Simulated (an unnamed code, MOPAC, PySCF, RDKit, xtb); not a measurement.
Noncovalent pair: HF (SMILES F) (first 2 atoms) with HF (SMILES F); geometry from B3LYP-D3(BJ)/def2-TZVP, rigid monomers moved along the line of their centres of mass till H2···F3 is 1.63 Å.
(charge 0, multiplicity 1):
```json
[
 {"atom": "F", "x (Å)": "-0.0844", "y (Å)": "0.7166", "z (Å)": "-0.1492"},
 {"atom": "H", "x (Å)": "-0.0478", "y (Å)": "0.5509", "z (Å)": "0.7670"},
 {"atom": "F", "x (Å)": "0.3239", "y (Å)": "-0.0117", "z (Å)": "2.2459"},
 {"atom": "H", "x (Å)": "0.9988", "y (Å)": "-0.6485", "z (Å)": "2.2432"}
]
```

| level | interaction energy (kcal/mol) | minus CCSD(T)/CBS(aug-cc-pVTZ, aug-cc-pVQZ) | cost |
|---|---|---|---|
| UFF | 112.66 | 116.64 | - |
| GFN-FF | -3.01 | 0.97 | - |
| AM1 | 1.12 | 5.10 | - |
| GFN2-xTB | -4.13 | -0.15 | - |
| HF/6-31G* | -3.42 | 0.56 | - |
| HF/aug-cc-pVDZ | -2.54 | 1.43 | - |
| PBE-D3(BJ)/def2-TZVPPD | -4.21 | -0.23 | ×1 |
| PBE-D4/def2-TZVPPD | -4.16 | -0.19 | ×1 |
| r2SCAN-D4/def2-TZVPPD | -4.56 | -0.59 | ×2 |
| B3LYP-D4/def2-TZVPPD | -4.06 | -0.08 | ×1 |
| PBE0/def2-TZVPPD | -4.14 | -0.17 | ×1 |
| PBE0-D3(BJ)/def2-TZVPPD | -4.35 | -0.37 | ×1 |
| PBE0-D4/def2-TZVPPD | -4.32 | -0.34 | ×1 |
| M06-2X/6-31G* (no counterpoise) | -7.40 | -3.43 | - |
| MP2/6-31G* (no counterpoise) | -6.74 | -2.77 | - |
| SCS-MP2/aug-cc-pVQZ | -3.13 | 0.85 | - |
| CCSD/aug-cc-pVDZ | -2.65 | 1.33 | - |
| CCSD/aug-cc-pVTZ | -3.29 | 0.69 | - |
| CCSD/aug-cc-pVQZ | -3.59 | 0.39 | - |
| CCSD(T)/CBS(aug-cc-pVTZ, aug-cc-pVQZ) | -3.98 | 0.00 | ×100* |

 The comparison column counts from a level with limits of its own.

The rows run from -7.40 (M06-2X/6-31G* (no counterpoise)) to 112.66 kcal/mol (UFF). The dispersion term adds -0.21 in PBE0-D3(BJ), -0.18 in PBE0-D4.

Monomers are frozen at their geometry in the pair; levels with a basis set take the counterpoise correction. Rows marked so take none. RDKit's UFF carries no charges.

Cores are frozen in the correlated methods. CBS: X⁻³ extrapolation of the correlation energy, Hartree–Fock from the larger set. Rows in 6-31G* carry no dispersion term and start afresh at each structure (6-31G* with six Cartesian d functions). MP2/6-31G* freezes PySCF's default core. The state that AM1 reach isn't checked.

Programs: unnamed code; MOPAC for AM1 (differences of heats of formation); PySCF for 6-31G* rows, the dispersion terms; RDKit for the force fields; xtb for the GFN methods. Each number belongs to the level named beside it.

Costs are rough ratios of core time to PBE/def2-TZVPPD (about 1.8 s over the structures, on one shared machine); a dash marks a level with no comparable run of its own. A star marks coupled-cluster runs past 200 virtual orbitals, where the program's memory plan changes under this machine's limit, so their costs aren't comparable with smaller runs.
